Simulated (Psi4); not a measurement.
# AlH (SMILES [AlH]) at PBE0/def2-TZVPPD

What is the vertical ionisation energy of AlH at PBE0/def2-TZVPPD? 

Program for the calculation: Psi4 1.11.

2 further runs of the same task are left out: 2 set aside as unsound or not needed.

### Step 1. The system as given

AlH has 2 atoms, charge 0, and is taken as a singlet. As SMILES, `[AlH]`. Geometry: relaxed at PBE0-D4/def2-TZVP.

Bond lengths: Al1–H2 1.665 Å.

### Step 2. The energy at PBE0/def2-TZVPPD

Contents of alh.in:

```
memory 1600 MB

molecule {
  0 1
  Al     0.00000000     0.00000000    -0.04845258
  H      0.00000000     0.00000000     3.09746899
  units bohr
  symmetry c1
}

set {
  basis def2-TZVPPD
  puream true
  e_convergence 1e-09
  d_convergence 1e-08
  scf_type pk
  dft_radial_points 99
  dft_spherical_points 590
}

result, w = energy('pbe0', return_wfn=True)
oeprop(w, 'LOWDIN_CHARGES', 'QUADRUPOLE', 'MAYER_INDICES')
```

Launch:

```bash
$ psi4 alh.in alh.out -n 1
```

alh.out:

```text
[...]
  Running in c1 symmetry.
[...]
  Nuclear repulsion =    4.132334424344851
[...]
  Multiplicity = 1
[...]
  Nalpha       = 7
  Nbeta        = 7
[...]
    Number of basis functions: 65
[...]
   @RKS iter   1:  -242.84116520234141   -3.62069e-01   3.39385e-03 DIIS/ADIIS
[...]
   @RKS iter   8:  -242.86016498408804   -8.44125e-12   2.54147e-09 DIIS
[...]
    Orbital Energies [Eh]
    ---------------------
    Doubly Occupied:
       1A    -56.165978     2A     -4.192032     3A     -2.722984
       4A     -2.722984     5A     -2.715585     6A     -0.374784
       7A     -0.214242
[...]
  @RKS Final Energy:  -242.86016498408804
   => Energetics <=
    Nuclear Repulsion Energy =              4.1323344243448510
    One-Electron Energy =                -345.6807261121584816
    Two-Electron Energy =                 112.9109127252865079
    DFT Exchange-Correlation Energy =     -14.2226860215608752
    Empirical Dispersion Energy =           0.0000000000000000
    VV10 Nonlocal Energy =                  0.0000000000000000
    Total Energy =                       -242.8601649840880441
[...]
 Multipole Moments:
 ------------------------------------------------------------------------------------
     Multipole            Electronic (a.u.)      Nuclear  (a.u.)        Total (a.u.)
 ------------------------------------------------------------------------------------
 L = 1.  Multiply by 2.5417464519 to convert [e a0] to [Debye]
 Dipole X            :          0.0000000            0.0000000            0.0000000
 Dipole Y            :         -0.0000000            0.0000000           -0.0000000
 Dipole Z            :         -1.6056328            1.5600499           -0.0455829
 Magnitude           :                                                    0.0455829
 L = 2.  Multiply by 1.3450342976 to convert [e a0^2] to [Debye ang]
 Quadrupole XX       :         -9.2059567            0.0000000           -9.2059567
 Quadrupole XY       :         -0.0000000            0.0000000           -0.0000000
[...]
```

It took 2.8 s on 1 thread of Intel Xeon 6975P-C (Granite Rapids), shared host; peak memory 0.45 GiB.

### Step 3. The doublet cation, same level

Contents of calc.inp:

```
memory 1.6 GB

molecule geom {
  1 2
  Al     0.000000     0.000000    -0.025640
  H      0.000000     0.000000     1.639110
  units angstrom
  symmetry c1
  no_reorient
  no_com
}

set {
  reference uks
  puream true
  e_convergence 1e-09
  d_convergence 1e-08
  scf_type pk
  dft_radial_points 99
  dft_spherical_points 590
  maxiter 100
}

energy_value, wavefunction = energy('pbe0/def2-TZVPPD', return_wfn=True)
oeprop(wavefunction, 'MAYER_INDICES', 'DIPOLE', 'QUADRUPOLE')
print_variables()
```

Launch:

```bash
$ psi4 calc.inp calc.out -n 1
```

calc.out:

```text
[...]
  Running in c1 symmetry.
[...]
  Nuclear repulsion =    4.132334427817991
[...]
  Multiplicity = 2
[...]
  Nalpha       = 7
  Nbeta        = 6
[...]
    Number of basis functions: 65
[...]
   @UKS iter   1:  -242.53866634609497   -5.95704e-02   2.88707e-03 ADIIS/DIIS
[...]
   @UKS iter  10:  -242.56143208163655   -6.84963e-12   3.33977e-09 DIIS
[...]
   @S^2 Observed:                7.611594024E-01
[...]
    Orbital Energies [Eh]
    ---------------------
    Alpha Occupied:
       1A    -56.497461     2A     -4.519259     3A     -3.049105
       4A     -3.049105     5A     -3.045186     6A     -0.670944
       7A     -0.518615
    Alpha Virtual:
       8A     -0.313877     9A     -0.313877    10A     -0.190283
      11A     -0.132842    12A     -0.113487    13A     -0.113487
      14A     -0.098018    15A     -0.098018    16A     -0.066296
      17A     -0.020930    18A      0.001511    19A      0.001511
      20A      0.028733    21A      0.028733    22A      0.047736
      23A      0.047737    24A      0.058454    25A      0.091518
[...]
  @UKS Final Energy:  -242.56143208163655
   => Energetics <=
    Nuclear Repulsion Energy =              4.1323344278179910
    One-Electron Energy =                -341.3140540003646493
    Two-Electron Energy =                 108.6609586404867684
    DFT Exchange-Correlation Energy =     -14.0406711495766245
    Empirical Dispersion Energy =           0.0000000000000000
    VV10 Nonlocal Energy =                  0.0000000000000000
    Total Energy =                       -242.5614320816365534
[...]
 Multipole Moments:
 ------------------------------------------------------------------------------------
     Multipole            Electronic (a.u.)      Nuclear  (a.u.)        Total (a.u.)
 ------------------------------------------------------------------------------------
 L = 1.  Multiply by 2.5417464519 to convert [e a0] to [Debye]
 Dipole X            :          0.0000000            0.0000000            0.0000000
 Dipole Y            :          0.0000000            0.0000000            0.0000000
 Dipole Z            :         -2.5208279            2.4675855           -0.0532425
 Magnitude           :                                                    0.0532425
 L = 2.  Multiply by 1.3450342976 to convert [e a0^2] to [Debye ang]
 Quadrupole XX       :         -5.9380787            0.0000000           -5.9380787
 Quadrupole XY       :          0.0000000            0.0000000            0.0000000
[...]
```

It took 4.2 s on 1 thread of Intel Xeon 6975P-C (Granite Rapids), shared host; peak memory 0.44 GiB.

### Step 4. Results

Level: PBE0/def2-TZVPPD.

| quantity | value |
| --- | --- |
| singlet AlH: total energy | -242.86016 Eh |
| singlet AlH: dipole moment | 0.12 D |
| singlet AlH: HOMO energy | -5.83 eV |
| singlet AlH: LUMO energy | -1.80 eV |
| singlet AlH: HOMO–LUMO gap | 4.03 eV |
| doublet cation: total energy | -242.56143 Eh |
| doublet cation: HOMO energy (highest over α and β) | -14.11 eV |
| doublet cation: LUMO energy (lowest over α and β) | -10.39 eV |
| doublet cation: ⟨S²⟩ | 0.761 |
| vertical ionisation energy (to the doublet cation) | 8.129 eV |

What this shows: Removing an electron at fixed nuclei costs 8.13 eV (784 kJ/mol). −ε(HOMO) before ionisation, 5.83 eV, is 2.30 eV below this ionisation energy.
